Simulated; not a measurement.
Results of PBE (PAW) for antifluorite Na2Se.

Numerical settings: plane-wave cutoff 520 eV, 8×8×8 k mesh, Fermi–Dirac smearing 0.01 eV, scalar-relativistic PAW data made under PBE.

Response to compression and expansion:

| V (Å³/atom) | P (GPa) | direct gap at Γ (eV) |
|---|---|---|
| 25.167 | 1.69 | 2.186 |
| 25.702 | 1.07 | 2.126 |
| 26.238 | 0.50 | 2.068 |
| 26.773 | 0.00 | 2.014 |
| 27.308 | -0.45 | 1.961 |
| 27.844 | -0.86 | 1.911 |
| 28.379 | -1.23 | 1.862 |

A straight line through the gaps at Γ against ln V gives a volume deformation potential dE_g(Γ)/d ln V of -2.7 eV: the gap at Γ widens under compression.

Spin–orbit coupling is not included.
